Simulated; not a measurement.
Born–Oppenheimer molecular dynamics of C3H4F (8 atoms, charge 0, multiplicity 2). It starts at the highest image of a converged band. Of that band: The profile has 2 maxima (images 2, 5) with wells between them (image 3): this band takes more than one step, which may be the mechanism or a detour left from its start path. Neighbouring images differ by up to 2.1 eV, so the band resolves the path poorly. A vibrational analysis at the climbing image gives one clearly imaginary mode, 1783i cm⁻¹: a first-order saddle point.

The calculation used UKS LDA/STO-3G.

```json
{
  "ensemble": "NVE (velocity Verlet)",
  "time step": "0.5 fs",
  "steps asked": "200",
  "starting velocities drawn for": "300 K",
  "seed": "2651"
}
```

Frames 2.5 fs apart, positions in Å.

Velocities at 15.0 fs (Å/ps):

```
C 7.04 6.15 -5.35
C 7.09 -0.11 3.47
C -15.01 -1.43 8.09
F 0.20 -4.76 1.14
H -58.50 7.21 -12.51
H 6.36 -11.69 -11.27
H 22.97 -15.90 -2.76
H 35.77 55.22 -68.86
```

```xyz
8
Properties=species:S:1:pos:R:3 time_fs=15.0 energy_less_start_eV=-0.803 T=1338
C 0.404 0.774 -0.870
C -0.581 0.011 -0.405
C 0.045 -0.548 0.813
F 0.374 -1.878 0.922
H 0.371 1.472 -1.730
H -1.634 -0.124 -0.738
H 0.084 -0.038 1.817
H 1.609 1.019 -0.663
8
Properties=species:S:1:pos:R:3 time_fs=17.5 energy_less_start_eV=-1.099 T=1717
C 0.430 0.799 -0.892
C -0.560 0.011 -0.393
C 0.006 -0.557 0.838
F 0.373 -1.889 0.925
H 0.186 1.480 -1.766
H -1.600 -0.148 -0.772
H 0.140 -0.065 1.799
H 1.588 1.092 -0.799
8
Properties=species:S:1:pos:R:3 time_fs=20.0 energy_less_start_eV=-1.336 T=2020
C 0.457 0.839 -0.931
C -0.525 0.013 -0.375
C -0.033 -0.581 0.866
F 0.371 -1.897 0.926
H -0.026 1.448 -1.778
H -1.529 -0.159 -0.812
H 0.200 -0.043 1.797
H 1.437 1.062 -0.851
8
Properties=species:S:1:pos:R:3 time_fs=22.5 energy_less_start_eV=-1.745 T=2539
C 0.444 0.879 -0.986
C -0.471 0.021 -0.357
C -0.072 -0.616 0.898
F 0.367 -1.904 0.928
H -0.175 1.384 -1.752
H -1.442 -0.161 -0.853
H 0.268 0.009 1.793
H 1.489 1.037 -0.809
8
Properties=species:S:1:pos:R:3 time_fs=25.0 energy_less_start_eV=-1.397 T=2103
C 0.404 0.912 -1.040
C -0.402 0.036 -0.341
C -0.109 -0.652 0.936
F 0.362 -1.911 0.930
H -0.239 1.352 -1.764
H -1.354 -0.163 -0.882
H 0.329 0.034 1.736
H 1.605 1.038 -0.738
8
Properties=species:S:1:pos:R:3 time_fs=27.5 energy_less_start_eV=-1.492 T=2220
C 0.373 0.934 -1.078
C -0.329 0.053 -0.331
C -0.142 -0.680 0.975
F 0.356 -1.920 0.932
H -0.253 1.396 -1.878
H -1.273 -0.170 -0.875
H 0.381 0.014 1.658
H 1.502 1.060 -0.736
8
Properties=species:S:1:pos:R:3 time_fs=30.0 energy_less_start_eV=-1.080 T=1695
C 0.349 0.953 -1.104
C -0.266 0.065 -0.327
C -0.171 -0.696 1.007
F 0.350 -1.934 0.935
H -0.182 1.450 -2.000
H -1.212 -0.190 -0.829
H 0.440 -0.019 1.635
H 1.282 1.136 -0.807
8
Properties=species:S:1:pos:R:3 time_fs=32.5 energy_less_start_eV=-1.203 T=1841
C 0.313 0.971 -1.134
C -0.222 0.068 -0.328
C -0.187 -0.699 1.030
F 0.343 -1.951 0.939
H -0.042 1.452 -2.050
H -1.190 -0.228 -0.767
H 0.494 -0.062 1.692
H 1.299 1.332 -0.852
8
Properties=species:S:1:pos:R:3 time_fs=35.0 energy_less_start_eV=-0.674 T=1172
C 0.289 0.993 -1.158
C -0.200 0.060 -0.330
C -0.185 -0.689 1.046
F 0.334 -1.970 0.942
H 0.058 1.419 -2.107
H -1.194 -0.286 -0.718
H 0.497 -0.135 1.790
H 1.381 1.563 -0.887
8
Properties=species:S:1:pos:R:3 time_fs=37.5 energy_less_start_eV=-0.987 T=1570
C 0.296 1.027 -1.165
C -0.199 0.044 -0.336
C -0.162 -0.672 1.058
F 0.322 -1.987 0.945
H 0.061 1.364 -2.223
H -1.182 -0.356 -0.700
H 0.435 -0.222 1.895
H 1.284 1.687 -0.942
8
Properties=species:S:1:pos:R:3 time_fs=40.0 energy_less_start_eV=-1.083 T=1695
C 0.320 1.065 -1.166
C -0.210 0.029 -0.344
C -0.121 -0.655 1.063
F 0.305 -2.000 0.949
H -0.002 1.246 -2.277
H -1.139 -0.435 -0.730
H 0.344 -0.281 2.005
H 1.073 1.713 -0.977
8
Properties=species:S:1:pos:R:3 time_fs=42.5 energy_less_start_eV=-1.455 T=2166
C 0.327 1.083 -1.168
C -0.224 0.021 -0.354
C -0.069 -0.642 1.059
F 0.284 -2.008 0.951
H -0.079 1.082 -2.204
H -1.071 -0.529 -0.818
H 0.242 -0.292 2.099
H 1.027 1.853 -0.922
```

Of the whole run (100 fs, mean temperature of the second half 2316 K): The conserved energy stayed within 0.98 meV per atom of its start (net change -0.32 meV per atom), so the integration is sound. The system heated up, since it started high on the potential surface and ran downhill. A run of 0.1 ps of so small a system gives no equilibrium averages. Limits of this set-up: minimal basis.

Time of the run: 2.7 min on 1 thread of Arm Neoverse V2, with other jobs on the host, peak memory 0.083 GiB.
